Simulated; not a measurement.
The structure below was handed to an optimiser as a first guess. [LiF]+, multiplicity 2.

```xyz
2

Li    -0.4035    -0.3339    -0.5520
F      0.4035     0.3339     0.5520
```
Charge +1, spin multiplicity 2.

Question: Describe the outcome of relaxing it with r2SCAN/6-31G, unrestricted as run.

Answer: After 6 energy evaluations the energy has fallen by 86.0 kJ/mol and the intended bonds are there. The end point (C∞v): minimum.

Final geometry:
```xyz
2

Li    -0.5629    -0.4658    -0.7701
F      0.5629     0.4658     0.7701
```

No other multiplicity that converged ends lower. At the end point <S²> = 0.75. Bonds are judged by distance (1.2 times the sum of covalent radii, 1.32 for bridging hydrogen, 1.5 where pieces are held stiffly; atoms across a flat four-ring of two O, N, S or halogen bridges, and doubly bridged s-block atoms, are not joined).
